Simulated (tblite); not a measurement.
C4H8P (charge +1).
Z-matrix (Å and degrees, GFN2-xTB geometry), rows numbered from 1:
```
C 
C   1  1.5301
C   2  1.4561  1  111.41
C   3  1.3290  2  152.46  1  -127.81
P   4  1.7821  3   69.46  2   175.34
H   1  1.0857  2  109.68  3  -178.11
H   1  1.0869  2  110.81  3    62.32
H   1  1.0890  2  110.69  3   -58.64
H   2  1.0933  1  110.81  3  -120.52
H   2  1.0945  1  109.17  3   120.61
H   4  1.0702  3  143.84  5  -179.84
H   5  1.3783  3  122.56  4    92.21
H   5  1.3792  3  122.58  4   -92.44
```

Computed with GFN2-xTB (tblite): harmonic, unscaled wavenumbers at the GFN2-xTB geometry, gas phase. Against measured fundamentals such values can be off by several per cent, at times by over 20. Modes of hydrogen on phosphorus can be 10 to 20 % off. One conformer, not necessarily the lowest.

Harmonic wavenumbers (cm⁻¹): 52.6, 127.5, 181.6, 207.9, 315.1, 460.4, 549.0, 623.9, 662.5, 698.7, 785.1, 807.6, 888.6, 936.1, 952.8, 1047.9, 1063.0, 1077.3, 1192.0, 1263.8, 1403.2, 1410.4, 1474.9, 1482.8, 1723.5, 2318.0, 2397.9, 2950.2, 2974.4, 3026.7, 3056.1, 3073.4, 3145.6.

A = 8200, B = 2535, C = 2116 MHz; mass 87.036 u (most abundant isotopes); point group C1, symmetry number 1.

Question: Zero-point energy?

Answer: ½Σν̃ = 22165 cm⁻¹ = 265.16 kJ/mol.

Question: Give the ideal-gas entropy at 273.15 K and 1 bar in the rigid-rotor, harmonic-oscillator model (classical rotation).

Answer: Translation 162.74, rotation 109.34, vibration 64.33: S = 336.4 J/(mol K).

Question: And Cp and H(273.15 K) − H(0)?

Answer: Cp = 105.07 J/(mol K), of which vibrations give 71.81 (their classical limit is 33 R = 274.4); H(273.15 K) − H(0) = 18.59 kJ/mol without the zero-point energy, 9.51 from vibrations.

Question: Which modes carry the vibrational entropy at 273.15 K?

Answer: 52.6 cm⁻¹: 19.01; 127.5 cm⁻¹: 11.78; 181.6 cm⁻¹: 8.99; 207.9 cm⁻¹: 7.96; 315.1 cm⁻¹: 4.99; 460.4 cm⁻¹: 2.73 J/(mol K); the other 27 give 8.86 together.

Question: How do the functions run with temperature in this model?

Answer: 
| T (K) | S (J/(mol K)) | Cp (J/(mol K)) | H − H(0) (kJ/mol) | G − H(0) (kJ/mol) | ln q(vib) |
| --- | --- | --- | --- | --- | --- |
| 150 | 284.9 | 71.2 | 7.79 | -34.94 | 1.69 |
| 250 | 327.4 | 98.4 | 16.23 | -65.62 | 3.20 |
| 298.15 | 345.9 | 112.2 | 21.31 | -81.83 | 3.94 |
| 400 | 382.8 | 139.6 | 34.16 | -118.96 | 5.52 |
| 600 | 447.8 | 181.1 | 66.49 | -202.18 | 8.66 |
| 900 | 529.5 | 221.6 | 127.37 | -349.19 | 13.17 |

q(vib) and H(0) count from the zero-point level.

Question: Blend soft modes into free rotors: weight 1/[1 + (100 cm⁻¹/ν̃)⁴] for the oscillator and the rest for a rotor with moment μB/(μ + B), μ = h/(8π²ν), B = 10⁻⁴⁴ kg m². What vibrational entropy results?

Answer: 59.64 J/(mol K) in place of 64.33, which changes −T·S at 273.15 K by +1.28 kJ/mol.

Hindered rotation and anharmonicity are outside this model. Other conformers, if any are populated, would add a mixing term that is left out. The structure is chiral; the term R ln 2 for an equal mix with its mirror image is left out.

Timing: the GFN2-xTB harmonic vibrations run behind this (13 atoms in its input) took 0.27 s of wall time on one thread of Arm Neoverse V1, with a peak memory of 0.18 GiB. The host was shared, so the time is rough.
